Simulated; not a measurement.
The input, for the program:

```yaml
crystal:
  periodic: [false, false, false]
  atoms:
    - {symbol: Al, position_ang: [-0.015323, -0.271717, 2.290630]}
    - {symbol: P, position_ang: [-0.016148, 0.410427, 0.003551]}
    - {symbol: P, position_ang: [0.031808, -0.233090, -1.997346]}
    - {symbol: H, position_ang: [-0.071030, 1.824060, -0.049025]}
basis:
  gaussian: {orbitals: 6-31G}
magnetization: {spin_polarized: false, initial_magnetization: 2}
correlation: {method: fic_mrcisd_q, electrons: outside_noble_gas, active_space: {window: {electrons: 4, orbitals: 5}, states: [{multiplicity: 3, weights: [1, 1, 0.5]}]}}
accuracy: high
```

```sh
$ dft run in.yaml --threads 1 --pin off --events-out ev --progress --plain --max-ram 2393MiB
```

The program prints:

```
880 factors; integrals over basis functions are off by at most 3.9e-9 eV
mean field evaluation 1: about -25136.5626 eV, gradient 1.1e1 eV
mean field evaluation 2: about -25136.5692 eV, gradient 1.1e1 eV
mean field evaluation 4: about -25138.3110 eV, gradient 2.1e0 eV
mean field evaluation 8: about -25138.4613 eV, gradient 2.1e-1 eV
mean field evaluation 16: about -25134.3168 eV, gradient 6.9e0 eV
mean field evaluation 32: about -25135.0198 eV, gradient 1.1e-5 eV
mean field evaluation 64: about -25135.2066 eV, gradient 1.3e0 eV
mean field evaluation 96: about -25136.0903 eV, gradient 6.1e-2 eV
mean field -25138.46179926 eV, -923.8214316612 hartree, gradient 4.3e-8 eV, S^2 2.000000; 6 other end points of the search recorded, 0 dependent functions left out
reference -25138.46179926 eV, -923.8214316612 hartree; 23, 21 occupied and 18, 20 virtual orbitals, 880 factors
state -25138.88787410 eV, -923.8370896231 hartree
state -25136.77962999 eV, -923.7596130811 hartree
state -25136.29746464 eV, -923.7418938312 hartree
contracted CI cycle   1: correlation 0.00000000 eV, 0.0000000000 hartree, residual 1.13e1 eV
contracted CI cycle   2: correlation -3.02943940 eV, -0.1113298445 hartree, residual 2.07e0 eV
...
state -25138.88787410 eV, -923.8370896231 hartree; corrected -25142.40717918 eV, -923.9664216994 hartree
...
state -25136.77962999 eV, -923.7596130811 hartree; corrected -25140.26320991 eV, -923.8876322816 hartree
...
state -25136.29746464 eV, -923.7418938312 hartree; corrected -25139.79608523 eV, -923.8704657663 hartree
state -25138.35744543 eV, -923.8175967287 hartree
state -25137.00872157 eV, -923.7680320411 hartree
state -25136.00118002 eV, -923.7310055721 hartree
...
state -25138.35744543 eV, -923.8175967287 hartree; corrected -25142.41989811 eV, -923.9668891111 hartree
...
state -25137.00872157 eV, -923.7680320411 hartree; corrected -25140.87552082 eV, -923.9101342927 hartree
...
state -25136.00118002 eV, -923.7310055721 hartree; corrected -25139.93352530 eV, -923.8755165959 hartree
state -25138.35744543 eV, -923.8175967287 hartree; corrected -25142.41989811 eV, -923.9668891111 hartree
state -25137.00872157 eV, -923.7680320411 hartree; corrected -25140.87552082 eV, -923.9101342927 hartree
state -25136.00118002 eV, -923.7310055721 hartree; corrected -25139.93352530 eV, -923.8755165959 hartree
state -25138.89799185 eV, -923.8374614435 hartree
state -25136.77826781 eV, -923.7595630217 hartree
state -25136.13916892 eV, -923.7360765707 hartree
...
state -25138.89799185 eV, -923.8374614435 hartree; corrected -25142.40940187 eV, -923.9665033817 hartree
...
state -25136.77826781 eV, -923.7595630217 hartree; corrected -25140.26433183 eV, -923.8876735116 hartree
...
contracted CI cycle   8: correlation -3.49300079 eV, -0.1283654114 hartree, residual 1.01e-2 eV
contracted CI cycle   9: correlation -3.49300417 eV, -0.1283655355 hartree, residual 3.65e-3 eV
contracted CI cycle  10: correlation -3.49300460 eV, -0.1283655514 hartree, residual 1.28e-3 eV
contracted CI cycle  11: correlation -3.49300465 eV, -0.1283655534 hartree, residual 4.67e-4 eV
contracted CI cycle  12: correlation -3.49300466 eV, -0.1283655537 hartree, residual 1.72e-4 eV
contracted CI cycle  13: correlation -3.49300466 eV, -0.1283655537 hartree, residual 6.13e-5 eV
contracted CI cycle  14: correlation -3.49300466 eV, -0.1283655537 hartree, residual 2.51e-5 eV
contracted CI cycle  15: correlation -3.49300466 eV, -0.1283655537 hartree, residual 1.01e-5 eV
contracted CI cycle  16: correlation -3.49300466 eV, -0.1283655537 hartree, residual 3.76e-6 eV
contracted CI cycle  17: correlation -3.49300466 eV, -0.1283655537 hartree, residual 1.32e-6 eV
state -25136.13916892 eV, -923.7360765707 hartree; corrected -25140.13666536 eV, -923.8829818555 hartree
state -25138.35744543 eV, -923.8175967287 hartree; corrected -25142.41989811 eV, -923.9668891111 hartree
state -25137.00872157 eV, -923.7680320411 hartree; corrected -25140.87552082 eV, -923.9101342927 hartree
state -25136.00118002 eV, -923.7310055721 hartree; corrected -25139.93352530 eV, -923.8755165959 hartree
WARN: the results are in doubt because another end's mean lies 0.180 eV lower, and its corrected mean 0.277 eV higher
Total energy: -25141.30487263 eV, -923.9259126807 hartree
In doubt: another end's mean lies 0.180 eV lower, and its corrected mean 0.277 eV higher
```

Natural occupations, averaged over the states: 1.7624 1.0001 0.6307 0.4000 0.2068.

The total printed last is the weighted mean of the 3 states, 1.115 eV above the lowest of them, and is no single state's energy. Before any correction even the lowest state lies above the reference determinant, by 0.10 eV, so the averaged orbitals or the space serve it badly.

Ran on 1 thread of Arm Neoverse V2, shared host: 12 s wall, 0.15 GiB peak host memory.
